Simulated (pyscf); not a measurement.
Optimised with ωB97X-D3(BJ)/def2-SVP in PySCF.

Q: How much does it cost (ΔH, 298 K, ωB97M-D3(BJ)/def2-TZVP) to split O=Mo(SiH₃)–O–SiH₃ [singlet] at its O–Si bond into [O=Mo(=O)–SiH₃]• + SiH₃•?

A: O–Si to [O=Mo(=O)–SiH₃]• + SiH₃•: 290.8 kJ/mol. The 7 functionals that were run give +200.0 (PBE) to +294.8 kJ/mol (ωB97X-D3(BJ)/def2-TZVP). The cut oxygen is drawn with a second Mo=O bond, which puts the radical's spin on Mo rather than at the cut bond; where it really sits was not checked. Other isomers of O=Mo(SiH₃)–O–SiH₃ [singlet], [O=Mo(=O)–SiH₃]• were not searched in full and may lie lower. The restricted singlet of O=Mo(SiH₃)–O–SiH₃ is unstable towards spin polarisation, so a lower state exists, from which the split would cost more. The Mo radical was treated with a single determinant; other states, and whether the spin sits on metal or ligand, were not checked. Elements past Kr carry the def2 core potentials, without spin-orbit coupling.
